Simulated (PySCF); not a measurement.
# SVWN5/pc-1 run of C3H5NO (SMILES COCC#N)

Aim: the vertical ionisation energy of C3H5NO at SVWN5/pc-1, from 2 runs. Input form: a Python script.

The calculation is run with PySCF 2.14.0.

1 further run of the same task is left out (set aside as unsound or not needed).

## (1) Starting point

C3H5NO has 10 atoms, charge 0, and is taken as a singlet. SMILES: `COCC#N`. The coordinates come from a PBE0-D4/def2-TZVP relaxation. This is one conformer, not always the lowest.

Bond lengths: C1–O2 1.406 Å, O2–C3 1.395 Å, C3–C4 1.459 Å, C4–N5 1.148 Å, C1–H6 1.098 Å, C1–H7 1.089 Å, C1–H8 1.098 Å, C3–H9 1.101 Å, C3–H10 1.101 Å. Some angles: C1–O2–C3 111.6°, O2–C3–C4 109.6°, C3–C4–N5 178.2°, O2–C1–H6 111.4°, O2–C1–H7 107.0°, O2–C1–H8 111.4°, O2–C3–H9 111.7°, O2–C3–H10 111.7°, C4–C3–H9 108.2°, C4–C3–H10 108.2°.

## (2) The energy at SVWN5/pc-1

run.py

```python
from pyscf import gto, dft

mol = gto.M(
    atom='''
C        0.002500      -0.162100      -1.509400
O        0.669600      -0.111300      -0.272700
C       -0.217300       0.116000       0.780100
C        0.518300       0.160200       2.039200
N        1.066300       0.200800       3.047400
H       -0.510800       0.783800      -1.727000
H        0.758500      -0.341100      -2.272200
H       -0.733400      -0.976600      -1.534700
H       -0.975100      -0.679200       0.851800
H       -0.753400       1.070000       0.660800
''',
    basis='pc-1',
    verbose=3,
    spin=0,
    max_memory=1860,
)

mf = dft.RKS(mol)
mf.xc = 'svwn'
mf.conv_tol = 1e-10
mf.grids.level = 4
mf.kernel()
if not mf.converged:
    mf = mf.newton().run(mf.mo_coeff, mf.mo_occ)

energy = mf.e_tot
print(f'total energy: {energy:.8f} hartree')
```

The run is started by

```console
$ OMP_NUM_THREADS=1 python run.py
```

Standard output:

```text
converged SCF energy = -245.142014465442
total energy: -245.14201447 hartree
```

It took 8.7 s on 1 thread of Intel Xeon Platinum 8375C at 2.90GHz (Ice Lake), shared host; peak memory 0.31 GiB.

## (3) The doublet cation, same level

input.py

```python
from pyscf import gto, dft

mol = gto.M(
    atom='''
C      0.002500    -0.162100    -1.509400
O      0.669600    -0.111300    -0.272700
C     -0.217300     0.116000     0.780100
C      0.518300     0.160200     2.039200
N      1.066300     0.200800     3.047400
H     -0.510800     0.783800    -1.727000
H      0.758500    -0.341100    -2.272200
H     -0.733400    -0.976600    -1.534700
H     -0.975100    -0.679200     0.851800
H     -0.753400     1.070000     0.660800
''',
    max_memory=1860,
    charge=1,
    basis='pc-1',
    verbose=3,
    spin=1,
)

mf = dft.UKS(mol, xc='svwn')
mf.conv_tol = 1e-10
mf.grids.level = 4
mf.kernel()
if not mf.converged:
    mf = mf.newton().run(mf.mo_coeff, mf.mo_occ)

e_final = mf.e_tot
print(f'total energy: {e_final:.8f} hartree')
```

The run is started by

```console
$ OMP_NUM_THREADS=1 python input.py
```

Standard output:

```text
SCF not converged.
SCF energy = -244.759595675021 after 50 cycles  <S^2> = 0.75121112  2S+1 = 2.0012107
converged SCF energy = -244.759595678269  <S^2> = 0.75121105  2S+1 = 2.0012107
total energy: -244.75959568 hartree
```

It took 22 s on 1 thread of Intel Xeon Platinum 8375C at 2.90GHz (Ice Lake), shared host; peak memory 0.34 GiB.

## (4) What came out

Level: SVWN5/pc-1.

```
                                          quantity          value
                      singlet C3H5NO: total energy  -245.14201 Eh
                     singlet C3H5NO: dipole moment         4.74 D
                       singlet C3H5NO: HOMO energy       -6.71 eV
                       singlet C3H5NO: LUMO energy       -1.21 eV
                     singlet C3H5NO: HOMO–LUMO gap        5.50 eV
                      doublet cation: total energy  -244.75960 Eh
doublet cation: HOMO energy (highest over α and β)      -14.24 eV
 doublet cation: LUMO energy (lowest over α and β)      -13.87 eV
                              doublet cation: ⟨S²⟩          0.751
vertical ionisation energy (to the doublet cation)      10.406 eV
```

In words: Removing an electron at fixed nuclei costs 10.41 eV (240 kcal/mol). The negative HOMO energy of the first species, 6.71 eV, lies 3.70 eV below that difference. Mulliken charges (doublet cation) run from -0.21 on O2 to +0.28 on H9.
